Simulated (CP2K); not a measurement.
# IPEA1-xTB run of CH5BN (SMILES C[B]N)

What is the energy difference between two shapes of CH5BN at IPEA1-xTB? 

The calculation is run with CP2K 2026.2.

2 further runs of the same task are left out: 1 that didn't finish, 1 set aside as unsound or not needed.

## (1) The structure to begin with

CH5BN has 8 atoms, charge 0, and is taken as a doublet. SMILES: `C[B]N`. Geometry: relaxed at GFN2-xTB. This is one conformer, not always the lowest.

Bond lengths: C1–B2 1.583 Å, B2–N3 1.377 Å, C1–H4 1.088 Å, C1–H5 1.090 Å, C1–H6 1.093 Å, N3–H7 1.016 Å, N3–H8 1.008 Å. Angles: C1–B2–N3 121.8°, B2–C1–H4 114.2°, B2–C1–H5 109.5°, B2–C1–H6 111.8°, B2–N3–H7 123.6°, B2–N3–H8 125.1°, H4–C1–H5 106.6°, H4–C1–H6 107.3°, H5–C1–H6 107.1°, H7–N3–H8 111.2°.

## (2) Energy and forces at IPEA1-xTB

molecule.xyz reads:

```xyz
8

C     -0.714270     0.753920    -0.457880
B     -0.166190    -0.726720    -0.348270
N      0.846650    -1.063160     0.521260
H     -1.762450     0.822230    -0.743190
H     -0.149860     1.295920    -1.216940
H     -0.596690     1.300030     0.481830
H      1.293860    -0.399980     1.148280
H      1.248950    -1.982250     0.614910
```

gas.inp reads:

```
&GLOBAL
 PROJECT gas
 RUN_TYPE ENERGY_FORCE
 PRINT_LEVEL MEDIUM
&END GLOBAL
&FORCE_EVAL
 METHOD QS
 &DFT
  CHARGE 0
  MULTIPLICITY 2
  UKS T
  &QS
   METHOD XTB
   EPS_DEFAULT 1.0E-10
   &XTB
    GFN_TYPE TBLITE
    &TBLITE
     METHOD IPEA1
    &END TBLITE
    CHECK_ATOMIC_CHARGES F
   &END XTB
  &END QS
  &POISSON
   PERIODIC NONE
   POISSON_SOLVER ANALYTIC
  &END POISSON
  ! SCF settings
  &SCF
   SCF_GUESS ATOMIC
   EPS_SCF 1.0E-07
   MAX_SCF 150
   ADDED_MOS 8
   &DIAGONALIZATION
    ALGORITHM STANDARD
   &END DIAGONALIZATION
   &MIXING
    METHOD DIRECT_P_MIXING
    ALPHA 0.4
   &END MIXING
   &SMEAR ON
    METHOD FERMI_DIRAC
    ELECTRONIC_TEMPERATURE [K] 300
   &END SMEAR
  &END SCF
  ! extra output
  &PRINT
   &MOMENTS
    PERIODIC F
    REFERENCE COM
    MAX_MOMENT 1
   &END MOMENTS
   &MO ON
    ENERGIES T
    OCCUPATION_NUMBERS T
    NDIGITS 6
    &EACH
     QS_SCF 0
    &END EACH
    ADD_LAST NUMERIC
   &END MO
   &HIRSHFELD OFF
   &END HIRSHFELD
  &END PRINT
 &END DFT
 &SUBSYS
  ! vacuum box
  &CELL
   ABC [angstrom] 13.1 13.3 12.4
   PERIODIC NONE
  &END CELL
  &TOPOLOGY
   COORD_FILE_NAME molecule.xyz
   COORD_FILE_FORMAT XYZ
   &CENTER_COORDINATES
   &END CENTER_COORDINATES
  &END TOPOLOGY
 &END SUBSYS
 ! extra output
 &PRINT
  &FORCES ON
  &END FORCES
 &END PRINT
&END FORCE_EVAL
```

Started as:

```bash
OMP_NUM_THREADS=1 cp2k.psmp -i gas.inp -o gas.out
```

Output:

```text
CP2K| version string:                                       CP2K version 2026.2
 CP2K| Input file name                                                   gas.inp

 GLOBAL| Basis set file name                                           BASIS_SET
 GLOBAL| Potential file name                                           POTENTIAL
 GLOBAL| Coordinate file name                                       molecule.xyz
 GLOBAL| Method name                                                        CP2K
 GLOBAL| Project name                                                        gas
 GLOBAL| Run type                                                   ENERGY_FORCE
 GLOBAL| FFT library                                                       FFTW3
 GLOBAL| Diagonalization library                                       ScaLAPACK
 GLOBAL| Global print level                                               MEDIUM
 GLOBAL| Total number of message passing processes                             1
 GLOBAL| Number of threads for this process                                    1
 GLOBAL| CPU model name                                                  UNKNOWN

 CELL| Volume [angstrom^3]:                                          2160.452000
 CELL| Vector a [angstrom]:      13.100     0.000     0.000   |a| =    13.100000
 CELL| Vector b [angstrom]:       0.000    13.300     0.000   |b| =    13.300000
 CELL| Vector c [angstrom]:       0.000     0.000    12.400   |c| =    12.400000
 CELL| Angle (b,c), alpha [degree]:                                    90.000000
 CELL| Angle (a,c), beta  [degree]:                                    90.000000
 CELL| Angle (a,b), gamma [degree]:                                    90.000000
 CELL| Numerically orthorhombic:                                             YES
 CELL| Periodicity                                                          NONE

 GENERATE|  Preliminary Number of Bonds generated:                             0
 GENERATE|  Achieved consistency in connectivity generation.

                  #####   #####        #     #   #     #       #
                 #     # #     #      #    ##### #     #   # #####  ####
                 #     # #           #       #   ###   #       #   #    #
                 #     #  #####     #        #   #  #  #   #   #   ######
                 #   # #       #   #         #   #   # #   #   #   #
                 #    #  #     #  #          #   #  #  # # #   #    #   #
                  #### #  #####  #           #   ###   ##  #   #     ###

                                   IPEA1-xTB
                                 Version 0.0

 xTB| Parameter file                                             xTB1_parameters
 xTB| Basis expansion STO-NG                                                   6
 xTB| Basis expansion STO-NG for Hydrogen                                      4
 xTB| Repulsive pair potential accuracy                               0.1000E-09
 xTB| Repulsive enhancement factor                                      0.000000
 xTB| Halogen interaction potential                                            T
 xTB| Halogen interaction potential cutoff radius                         20.000
 xTB| Nonbonded interactions                                                   F
 xTB| vdW potential type:                                              DFTD3(BJ)
 xTB| D3 Dispersion: Parameter                                         dftd3.dat
 xTB| Huckel constants ks kp kd                        1.850     2.250     2.000
 xTB| Huckel constants ksp k2sh                                  2.080     2.850
 xTB| Mataga-Nishimoto exponent                                            2.000
 xTB| Repulsion potential exponent                                         1.500
 xTB| Coordination number scaling kcn(s) kcn(p) kc     0.006    -0.003    -0.005
 xTB| Electronegativity scaling                                           -0.007
 xTB| Halogen potential scaling kxr kx2                          1.300     0.440
 xTB| SCC mixer:                                                       AUTO
 xTB| tblite accuracy:                                                 1.000E+00
 xTB| tblite SCC mixer damping:                                            0.400
 xTB| tblite SCC mixer iterations:                                           250
 xTB| tblite SCC mixer memory:                                               250
 xTB| tblite SCC mixer solver:                                         GVD
 xTB| tblite SCC mixer omega0:                                         1.000E-02
 xTB| tblite SCC mixer min weight:                                     1.000E+00
 xTB| tblite SCC mixer max weight:                                     1.000E+05
 xTB| tblite SCC mixer weight factor:                                  1.000E-02

 ATOMIC KIND INFORMATION

  1. Atomic kind: C                                     Number of atoms:       1

     Orbital Basis Set                                                 C _STO-9G

       Number of orbital shell sets:                                           3
       Number of orbital shells:                                               3
       Number of primitive Cartesian functions:                               21
       Number of Cartesian basis functions:                                    5
       Number of spherical basis functions:                                    5
       Norm type:                                                              3

     AE Potential information for                                         Carbon
       Gaussian exponent of the core charge distribution:               3.373250
       Electronic configuration (s p d ...):                       2   2   0   0

[... 124 lines left out ...]
  Step     Update method      Time    Convergence         Total energy    Change
[... 21 lines left out ...]
  *** SCF run converged in    19 steps ***

  Core Hamiltonian energy:                                    -10.75417695070045
  Repulsive potential energy:                                   0.19321298671596
  Electrostatic energy:                                         0.02733423985155
  Self-consistent dispersion energy:                            0.00000000000000
  Non-self consistent dispersion energy:                       -0.00167954007655
  Correction for halogen bonding:                               0.00000000000000
  Electronic entropic energy:                                  -0.00000094557374
  Fermi energy:                                                -0.33270925433460

  Total energy:                                               -10.54075329767302
  Total energy (extrapolated to T->0):                        -10.54075282488615

 MULLIKEN POPULATION ANALYSIS

 # Atom  Element  Kind  Atomic population (alpha,beta)   Net charge  Spin moment
      1   C          1           2.090858     2.008240    -0.099098     0.082618
      2   B          2           1.863466     1.174530    -0.037996     0.688937
      3   N          3           2.669140     2.625791    -0.294931     0.043348
[... 4 lines of this table left out ...]
      8   H          4           0.464439     0.383407     0.152154     0.081032
 # Total charge and spin         8.999955     8.000045    -0.000000

 TB_DIPOLE| Dipole type                                             non-periodic
 TB_DIPOLE| Ref. Point [Bohr]      12.88894270      12.64038356      11.70551516
 TB_DIPOLE| Moment [a.u.]           0.38357801       0.00873328       0.34523164
 TB_DIPOLE| Moment [Debye]          0.97495795       0.02219778       0.87749122
 TB_DIPOLE| Derivative [a.u.]       0.00000000       0.00000000       0.00000000

 MO| ALPHA EIGENVALUES AND OCCUPATION NUMBERS
 MO|
 MO|  Index      Eigenvalue [a.u.]        Eigenvalue [eV]             Occupation
 MO|      1              -0.950715             -25.870284               1.000000
 MO|      2              -0.774549             -21.076553               1.000000
 MO|      3              -0.627161             -17.065922               1.000000
[... 21 lines of this table left out ...]
 MO|     25              17.491411             475.965501               0.000000
 MO| Sum:                                                               8.999955
 MO| E(Fermi):           -0.332709 a.u.         -9.053479 eV

 MO| BETA EIGENVALUES AND OCCUPATION NUMBERS
 MO|
 MO|  Index      Eigenvalue [a.u.]        Eigenvalue [eV]             Occupation
 MO|      1              -0.942192             -25.638354               1.000000
 MO|      2              -0.766551             -20.858904               1.000000
 MO|      3              -0.616647             -16.779810               1.000000
[... 12 lines of this table left out ...]
 MO|     16               0.311416               8.474073               0.000000
 MO| Sum:                                                               8.000045
 MO| E(Fermi):           -0.332709 a.u.         -9.053479 eV

 ENERGY| Total FORCE_EVAL ( QS ) energy [hartree]            -10.540753297673024

 FORCES| Atomic forces [hartree/bohr]
 FORCES|   Atom     x               y               z               |f|
 FORCES|      1 -3.23211580E-03 -4.49190686E-03 -3.85040647E-03   6.74161923E-03
 FORCES|      2  6.34264758E-03 -3.26570650E-03  6.31511804E-03   9.52757751E-03
 FORCES|      3 -1.60041774E-02  1.81016198E-03 -1.50014596E-02   2.20103196E-02
[... 5 lines of this table left out ...]
 FORCES| Sum     3.85975973E-16  8.15320034E-17 -7.54604712E-17
 FORCES| Total atomic force                                       4.01645618E-16

 MEMORY| Estimated peak process memory [MiB]                                 143

 -------------------------------------------------------------------------------
 ----                             MULTIGRID INFO                            ----
 -------------------------------------------------------------------------------
 total grid count     :          5550              cutoff [a.u.]            1.00

 -------------------------------------------------------------------------------
 -                                                                             -
 -                                T I M I N G                                  -
 -                                                                             -
 -------------------------------------------------------------------------------
 SUBROUTINE                       CALLS  ASD         SELF TIME        TOTAL TIME
                                MAXIMUM       AVERAGE  MAXIMUM  AVERAGE  MAXIMUM
 CP2K                                 1  1.0    0.004    0.004    0.098    0.098
 qs_forces                            1  2.0    0.000    0.000    0.080    0.080
 qs_energies                          1  3.0    0.000    0.000    0.075    0.075
 scf_env_do_scf                       1  4.0    0.000    0.000    0.068    0.068
 scf_env_do_scf_inner_loop           19  5.0    0.003    0.003    0.068    0.068
 qs_scf_new_mos                      19  6.0    0.000    0.000    0.057    0.057
 cp_dbcsr_plus_fm_fm_t               42  7.9    0.001    0.001    0.035    0.035
 calculate_dm_sparse                 40  7.0    0.000    0.000    0.034    0.034
 dbcsr_multiply_generic              42  8.9    0.002    0.002    0.027    0.027
 make_m2s                            84  9.9    0.001    0.001    0.013    0.013
 copy_dbcsr_to_fm                    76  7.4    0.001    0.001    0.012    0.012
 dbcsr_complete_redistribute        159  9.2    0.005    0.005    0.010    0.010
 qs_diis_b_step                      18  7.0    0.000    0.000    0.010    0.010
 qs_init_subsys                       1  2.0    0.002    0.002    0.010    0.010
 eigensolver                         39  7.0    0.002    0.002    0.007    0.007
 -------------------------------------------------------------------------------

 -------------------------------------------------------------------------------
```

Run time: 0.5 s. Hardware: 1 thread of Arm Neoverse N1, shared host; peak memory 0.14 GiB.

[end of part 1 of 2]
